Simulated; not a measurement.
Input:

```yaml
crystal:
  periodic: [false, false, false]
  atoms:
    - { symbol: C, position_ang: [-0.5429, -1.5484, 0.8477] }
    - { symbol: C, position_ang: [0.3135, -0.8763, -0.2119] }
    - { symbol: C, position_ang: [0.1156, 0.6305, -0.3013] }
    - { symbol: "N", position_ang: [0.6898, 1.3841, 0.778] }
    - { symbol: C, position_ang: [-0.4102, 1.1824, -1.3845] }
    - { symbol: F, position_ang: [-0.554, 2.5405, -1.4803] }
    - { symbol: H, position_ang: [-1.6183, -1.2948, 0.6243] }
    - { symbol: H, position_ang: [-0.4166, -2.5726, 0.8413] }
    - { symbol: H, position_ang: [-0.3634, -1.1094, 1.8815] }
    - { symbol: H, position_ang: [0.14131, 0.27873, -1.12505] }
    - { symbol: H, position_ang: [1.353, -1.1102, 0.0411] }
    - { symbol: H, position_ang: [1.4679, 0.9954, 1.2354] }
    - { symbol: H, position_ang: [0.6667, 2.3894, 0.5397] }
    - { symbol: H, position_ang: [-0.8223, 0.6944, -2.222] }
basis:
  gaussian: { orbitals: def2-SVP }
hamiltonian:
  xc: b3lyp
  dispersion: d4
relax:
  f_tol: 0.02
  max_steps: 50
output:
  orbitals: {}
```

Run as:

```bash
$ dft run input.yaml --threads 2 --pin off --max-ram 3072MiB --backend cpu --events-out ev --progress --plain --runs-dir out
```

Hardware: 2 threads of Arm Neoverse V1 (shared host).

Problem. Roughly how long does this run take, and how much memory?

Solution. 59 s, with a peak of 0.3 GiB, for 15 ionic steps.
